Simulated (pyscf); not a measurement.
Optimised with ωB97X-D3(BJ)/def2-SVP in PySCF.

**Question.** Estimate the classical barrier height and the reaction energy of `[F][C]([F])([F])[O][Si]([F])([F])[F]` + `[H]` [doublet] → `[F][C]([F])[O][Si]([F])([F])[F]` [doublet] + `[FH]` at M06-2X/def2-TZVP. The step runs on the doublet surface, breaks C–F and forms F–H; take the separated reactants as zero.

**Answer.** ΔE‡ = 40.3 kcal/mol, ΔE = -7.8 kcal/mol. ωB97M-D3(BJ)/def2-TZVP gives 38.5 kcal/mol and -8.2 kcal/mol. Zero-point energy shifts the barrier by +0.3 kcal/mol. It is an atom transfer, with an imaginary mode of 1933i cm⁻¹. From the product side, O=C(F)–F + F–Si•(F)–F + HF lies, by one bond made or cut, 14.2 kcal/mol under this saddle at ωB97M-D3(BJ). This is the saddle that the search found; another between the same sides may lie lower. The angle at the transferred F is 179°.
